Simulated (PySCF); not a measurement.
# 3-butenoic acid (C4H6O2): runs on many settings, part 2 of 2

PySCF 2.14.0. Atoms count from 0.

## 5. J couplings: PBE0/6-31G

The job: settings as JSON, then the geometry in Å.

```
{"job": {"kind": "j", "xc": "PBE0", "basis": "6-31G"}, "charge": 0, "multiplicity": 1}
C     -1.949841     0.463975     0.020318
C     -0.966609    -0.292037    -0.427810
C      0.213730    -0.712284     0.400766
C      1.453980    -0.090770    -0.199820
O      1.999093    -0.449780    -1.207001
O      1.876382     0.956671     0.517596
H     -1.972641     0.824498     1.035689
H     -2.777840     0.746798    -0.606460
H     -0.950470    -0.640928    -1.451156
H      0.320147    -1.798003     0.359808
H      0.104408    -0.376372     1.430809
H      2.650861     1.367547     0.101235
```

With the program's defaults for keys left out, this is: PBE0/6-31G indirect spin-spin coupling, non-relativistic, gas phase.

Output:

```text
coarse grid: 10240 points
cycle   1  E = -305.8935882631  dE =  1.073e+00  |g| = 9.233e-01  |ddm| = 3.319e+00
cycle   2  E = -305.5245171819  dE =  3.691e-01  |g| = 1.663e+00  |ddm| = 2.389e+00
cycle   3  E = -306.0552856797  dE = -5.308e-01  |g| = 3.166e-01  |ddm| = 1.736e+00
cycle   4  E = -306.0748508719  dE = -1.957e-02  |g| = 6.967e-02  |ddm| = 3.107e-01
cycle   5  E = -306.0756444422  dE = -7.936e-04  |g| = 2.267e-02  |ddm| = 6.590e-02
cycle   6  E = -306.0757706580  dE = -1.262e-04  |g| = 5.599e-03  |ddm| = 2.573e-02
cycle   7  E = -306.0757772392  dE = -6.581e-06  |g| = 2.201e-03  |ddm| = 6.071e-03
final grid: 99480 points
cycle   8  E = -306.0226881103  dE = -2.633e-06  |g| = 1.112e-02  |ddm| = 1.894e-02
cycle   9  E = -306.0226324153  dE =  5.569e-05  |g| = 1.994e-02  |ddm| = 2.708e-02
cycle  10  E = -306.0227138027  dE = -8.139e-05  |g| = 2.577e-03  |ddm| = 1.812e-02
cycle  11  E = -306.0227151781  dE = -1.375e-06  |g| = 3.826e-04  |ddm| = 2.283e-03
cycle  12  E = -306.0227152084  dE = -3.028e-08  |g| = 6.592e-05  |ddm| = 3.505e-04
cycle  13  E = -306.0227152090  dE = -6.507e-10  |g| = 4.694e-05  |ddm| = 1.026e-04
cycle  14  E = -306.0227152096  dE = -5.608e-10  |g| = 5.835e-06  |ddm| = 4.562e-05
converged SCF energy = -306.0227152096

Indirect spin-spin couplings (Hz)
  i      j    bonds     total        FC       PSO       DSO        SD
  0 C    1 C    1     86.454    94.654    -8.358     0.157         -
  0 C    2 C    2     -2.428    -2.093    -0.301    -0.034         -
  0 C    3 C    3      6.317     6.226     0.108    -0.017         -
  0 C    5 O    4     -0.480    -0.482    -0.008     0.010         -
  0 C    6 H    1    163.896   162.896     0.277     0.723         -
  0 C    7 H    1    164.826   163.840     0.306     0.680         -
  0 C    8 H    2     -5.840    -3.983    -1.330    -0.527         -
  0 C    9 H    3     10.083    10.414     0.073    -0.404         -
  0 C   10 H    3      6.074     6.357    -0.325     0.042         -
  0 C   11 H    5      0.202     0.410     0.105    -0.313         -
  1 C    2 C    1     49.973    50.614    -0.879     0.238         -
  1 C    3 C    2     -8.891    -8.791    -0.194     0.094         -
  1 C    4 O    3     -0.916    -0.998     0.079     0.003         -
  1 C    5 O    3      0.563     0.596    -0.043     0.010         -
  1 C    6 H    2     -9.572    -7.518    -1.565    -0.489         -
  1 C    7 H    2     -6.832    -4.845    -1.476    -0.511         -
  1 C    8 H    1    167.686   166.590     0.118     0.978         -
  1 C    9 H    2    -13.111   -13.124     0.072    -0.059         -
  1 C   10 H    2     -6.700    -6.436    -0.170    -0.094         -
  1 C   11 H    4     -0.599    -0.343     0.135    -0.391         -
  2 C    3 C    1     65.560    66.467    -1.233     0.326         -
  2 C    4 O    2     -0.529    -1.732     1.176     0.026         -
  2 C    5 O    2    -18.398   -18.700     0.308    -0.006         -
  2 C    6 H    3      8.062     8.156    -0.137     0.043         -
  2 C    7 H    3     11.773    12.137     0.088    -0.452         -
  2 C    8 H    2      1.996     2.111     0.038    -0.154         -
  2 C    9 H    1    156.990   155.050     0.908     1.032         -
  2 C   10 H    1    154.497   152.600     0.830     1.068         -
  2 C   11 H    3      7.714     8.317     0.127    -0.730         -
  3 C    4 O    1     22.844     9.951    13.048    -0.154         -
  3 C    5 O    1     27.881    22.134     5.920    -0.173         -
  3 C    6 H    4     -2.412    -2.420     0.049    -0.042         -
  3 C    7 H    4     -2.363    -2.278     0.108    -0.193         -
  3 C    8 H    3      2.575     2.492    -0.083     0.166         -
  3 C    9 H    2     -8.748    -8.787    -0.118     0.158         -
  3 C   10 H    2     -7.703    -7.715    -0.131     0.143         -
  3 C   11 H    2     -5.061    -3.266    -1.348    -0.446         -
  4 O    9 H    3     -0.834    -1.194     0.322     0.038         -
  4 O   10 H    3     -1.296    -1.897     0.290     0.311         -
  4 O   11 H    3      2.498     0.029     2.455     0.013         -
  5 O    6 H    5      0.160     0.167     0.007    -0.013         -
  5 O    7 H    5      0.214     0.145    -0.041     0.110         -
  5 O    9 H    3     -3.200    -3.385    -0.045     0.231         -
  5 O   10 H    3     -1.032    -0.981     0.068    -0.119         -
  5 O   11 H    1    -65.669   -56.742    -8.339    -0.588         -
  6 H    7 H    2     -7.435    -5.534     1.459    -3.360         -
  6 H    8 H    3     16.655    19.281     0.596    -3.223         -
  6 H    9 H    4     -4.501    -3.713     0.435    -1.222         -
  6 H   11 H    6     -0.995    -0.175     0.289    -1.109         -
  7 H    8 H    3     12.037    12.867    -0.200    -0.630         -
  7 H    9 H    4     -4.614    -3.568     0.575    -1.621         -
  7 H   10 H    4     -1.541    -0.420     0.482    -1.604         -
  7 H   11 H    6     -0.960    -0.171     0.353    -1.142         -
  8 H    9 H    3      5.675     5.743     0.187    -0.254         -
  8 H   10 H    3      9.676    11.374     1.033    -2.731         -
  8 H   11 H    5     -0.843     0.109     0.454    -1.405         -
  9 H   10 H    2    -17.188   -16.120     0.985    -2.053         -
 10 H   11 H    4     -1.294     0.785     0.642    -2.721         -
```

Run time: 4.2 s. Hardware: 1 thread of Arm Neoverse V2, shared host; peak memory 0.43 GiB.

The basis is not made for couplings: without tight functions at the nuclei these values are rough.

This run: J(C1,H8) 167.7 Hz, J(C0,H7) 164.8 Hz, J(C0,H6) 163.9 Hz (means over like pairs).

## 6. Shielding tensors: PBE0/pcSseg-1

The job, as its differences from that of step 5:

```diff
@@ -1,2 +1,2 @@
-{"job": {"kind": "j", "xc": "PBE0", "basis": "6-31G"}, "charge": 0, "multiplicity": 1}
+{"job": {"kind": "nmr", "xc": "PBE0", "basis": "pcSseg-1", "pop": false, "gauge": [0, 0, 0], "scf": {"aux": "cc-pvdz-ri", "max_cycle": 60}}, "charge": 0, "multiplicity": 1}
 C     -1.949841     0.463975     0.020318
```

Method: common gauge origin PBE0/pcSseg-1 NMR shielding, non-relativistic, gas phase.

Output:

```text
final grid: 99480 points
cycle   1  E = -305.9463060092  dE =  9.528e-01  |g| = 9.291e-01  |ddm| = 3.023e+00
cycle   2  E = -305.6410705909  dE =  3.052e-01  |g| = 1.595e+00  |ddm| = 1.561e+00
cycle   3  E = -306.0936753130  dE = -4.526e-01  |g| = 2.807e-01  |ddm| = 1.118e+00
cycle   4  E = -306.1079717141  dE = -1.430e-02  |g| = 7.310e-02  |ddm| = 2.071e-01
cycle   5  E = -306.1087671028  dE = -7.954e-04  |g| = 2.273e-02  |ddm| = 4.904e-02
cycle   6  E = -306.1088810979  dE = -1.140e-04  |g| = 4.887e-03  |ddm| = 1.875e-02
cycle   7  E = -306.1088852217  dE = -4.124e-06  |g| = 2.267e-03  |ddm| = 4.524e-03
cycle   8  E = -306.1088864411  dE = -1.219e-06  |g| = 4.487e-04  |ddm| = 1.725e-03
cycle   9  E = -306.1088864848  dE = -4.372e-08  |g| = 1.407e-04  |ddm| = 5.097e-04
cycle  10  E = -306.1088864894  dE = -4.539e-09  |g| = 2.385e-05  |ddm| = 1.242e-04
cycle  11  E = -306.1088864895  dE = -1.360e-10  |g| = 4.736e-06  |ddm| = 2.924e-05
converged SCF energy = -306.1088864895

GIAO shielding tensors (ppm)
atom      isotropic    diamagn.    paramagn.     s11        s22        s33       span
  0 C       65.001     318.992    -253.991    -53.606     82.270    166.340    219.946
  1 C       73.413     410.165    -336.751    -30.991     62.885    188.346    219.337
  2 C      173.998     423.215    -249.216    165.269    172.745    183.981     18.713
  3 C       60.502     477.507    -417.005    -53.526     92.474    142.559    196.085
  4 O      -95.083     402.180    -497.263   -322.593   -213.993    251.336    573.929
  5 O      107.007     455.182    -348.176    -54.794    128.917    246.898    301.692
  6 H       28.058      44.453     -16.396     10.403     26.597     47.172     36.769
  7 H       13.118     -44.339      57.457     -2.356      8.416     33.296     35.652
  8 H       35.597      62.661     -27.064     19.975     36.914     49.902     29.927
  9 H       37.489      50.927     -13.438     23.110     37.787     51.570     28.460
 10 H       45.461     100.247     -54.787     33.072     44.292     59.019     25.947
 11 H        3.542    -109.625     113.167    -24.915    -12.680     48.220     73.135
```

Wall time 4.7 s (1 thread of Arm Neoverse V2, shared host); peak memory 0.57 GiB.

The run ended normally, but its values are not to be used for the molecule: the fitting basis cc-pvdz-ri is not made for Coulomb and exchange fitting here; a common gauge origin replaces GIAOs, so the shieldings depend on where the origin lies. Its shieldings differ from those of step 2 (PBE0/pcSseg-1) by up to 49 ppm (C3).

## 7. Side by side: spin-spin couplings

Couplings (Hz), each a mean over the pairs like the one named, with basis size and wall time:

```
              run  C1–H8  C0–H7  C0–H6  C2–H9  C0–C1  O5–H11  C2–C3  functions   time
mPW1PW91/6-311G**  145.4  144.1  141.2  123.3   75.9   -65.7   55.2        144   12 s
       PBE0/6-31G  167.7  164.8  163.9  155.7   86.5   -65.7   65.6         66  4.2 s
```

## 8. Outcome

This closing draws on all 2 parts.

```
                                                              quantity                                            value
                                13C shifts against TMS (PBE0/pcSseg-1)                    175.0, 141.5, 125.8, 45.0 ppm
1H shifts against TMS (PBE0/pcSseg-1, means over atoms taken as alike)                 6.35, 5.89, 5.61, 5.54, 3.15 ppm
                                17O shifts against H2O (PBE0/pcSseg-1)                                 434.6, 214.3 ppm
                                 surface potential, least and greatest                               -1.62 V and 2.38 V
                                       lowest singlet (PBE0/def2-SVPD)                      5.72 eV (217 nm), f = 0.016
                              brightest single state of those computed                      state 2, 6.75 eV, f = 0.076
                                                        lowest triplet                                          4.40 eV
                     largest coupling of the table (mPW1PW91/6-311G**)                          1J(C,H) C1–H8, 145.4 Hz
                               range of J(C1,H8), mean over like pairs                                145.4 to 167.7 Hz
                                         property runs in this session  5, of which 0 failed and 1 gave unsound results
```

What this shows: Single values in the summary come from the first run of each kind that ended normally (PBE0/pcSseg-1; PBE0/def2-SVPD; mPW1PW91/6-311G**), which need not be the best level. The most deshielded carbon is C3 (carboxylic acid carbon), at 175.0 ppm: it is a carbonyl in resonance with an O or N lone pair, the region of acids, esters and amides. H8 (hydrogen on an alkene CH) lies farthest downfield among hydrogen, at 6.35 ppm; olefinic region. At PBE0/pcSseg-1: The widest tensor belongs to O4: span 599 ppm, with a paramagnetic part of -500 ppm. The first singlet state (HOMO→LUMO 0.47, HOMO−1→LUMO 0.32) lies at 5.72 eV and is weak; of the 6 states computed, the strongest absorption comes from state 2 at 6.75 eV. The lowest triplet lies 1.32 eV below the lowest singlet (triplets in Tamm-Dancoff, singlets in full TDDFT). In the run at mPW1PW91/6-311G**, the largest coupling of the table is C1–H8, 145.4 Hz, of which the Fermi-contact term gives 144.3 Hz. Couplings across rotatable bonds belong to this one conformer; where others are populated, the observed values are averages. The acid proton is that of the lone molecule; in solution hydrogen bonds move it to about 10 to 13 ppm. The coupling C1–H8, as a mean over pairs of its kind, runs from 145.4 Hz (mPW1PW91/6-311G**) to 167.7 Hz (PBE0/6-31G). Couplings from bases without tight functions are rough.
